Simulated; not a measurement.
Dissociation curve of NH, singlet (an excited spin state: the ground state is a triplet).

Method: the program with full CI/cc-pVTZ, frozen core.

Relative to R = 1.03 Å, what are the energies at R = 0.93, 1.22, 1.62, 2.97 Å?

0.273 eV at 0.93 Å, 0.440 eV at 1.22 Å, 2.208 eV at 1.62 Å, 4.232 eV at 2.97 Å.

Also computed but left out beside FCI, since their determinant holds another spin at the minimum (<S²> over 0.7 above the pure value): UHF, UMP2, UCCSD, UCCSD(T), UKS-BLYP, UKS-PBE0, UKS-PBE, UKS-B3LYP/6-31G*, UHF/STO-3G, UKS-LDA (SVWN5)/6-31G*, UHF/3-21G.
